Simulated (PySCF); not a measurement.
acetone (C3H6O), SMILES CC(C)=O.

Geometry: PBE0-D3(BJ)/def2-SVP.

Two levels are set side by side: PBE/def2-TZVP (PySCF) and B3LYP/def2-TZVP (PySCF). Same geometry, gas phase. Differences are taken from unrounded values.

```csv
quantity,PBE
orbital gap (eV),4.08
highest occupied level (eV),-5.62
lowest empty level (eV),-1.54
dipole moment (D),2.84
mean polarisability (bohr³),41.5
```

### Question
These are the PBE values. What does B3LYP give? (An estimate is asked for; the answer gives what the named calculation found.)

### Answer

| quantity | B3LYP | PBE minus B3LYP |
|---|---|---|
| orbital gap (eV) | 6.36 | -2.29 |
| highest occupied level (eV) | -7.00 | 1.39 |
| lowest empty level (eV) | -0.64 | -0.90 |
| dipole moment (D) | 2.98 | -0.14 |
| mean polarisability (bohr³) | 40.2 | 1.3 |

Without exact exchange PBE keeps part of each electron's self-repulsion, which lifts occupied levels and narrows the gap. Loosely held outer electrons make PBE densities more polarisable. Differences between two approximate levels are no errors against the true value.

Rough cost on one machine, each run with all the roots and properties that it gave: B3LYP against PBE within a factor of 2.
